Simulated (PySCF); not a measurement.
Gas-phase reaction: 5 C4H8 (1-butene) = 4 C3H4 (allene) + 4 C2H6

Energies from PySCF, thermal terms from the rigid-rotor harmonic-oscillator model, ideal gas at 1 bar. Table values come from the NASA 1993 polynomials. † marks an energy on the PBE0/def2-TZVP geometry and frequencies. All species are closed-shell singlets.

ωB97X-V/def2-TZVP† gives ΔH°(298 K) = 432.7 kJ.

Question: What does PBE/def2-TZVP† give, and where does the table lie?

Answer: PBE/def2-TZVP†: 346.8 kJ. Table: 431.0 kJ.
